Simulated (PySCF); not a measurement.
Positional isomers: propene methyl. All species are isolated molecules in the gas phase. One relaxed conformer stands for each flexible species; it need not be the lowest. Strings in code marks are SMILES.

Quantity: vertical ionisation energy (energy after one electron is removed minus that of the parent at the parent's geometry), in eV.

A: `C/C=C/C`
B: `C=CCC` (C–C–C–C torsion 120°)
C: `C=C(C)C`

**Question.** Order them by vertical ionisation energy (energy after one electron is removed minus that of the parent at the parent's geometry) (lowest first) at the level M06-2X/def2-TZVP // PBE0-D3(BJ)/def2-TZVP (PySCF).

**Answer.** A (9.21 eV), C (9.33 eV), B (9.71 eV)
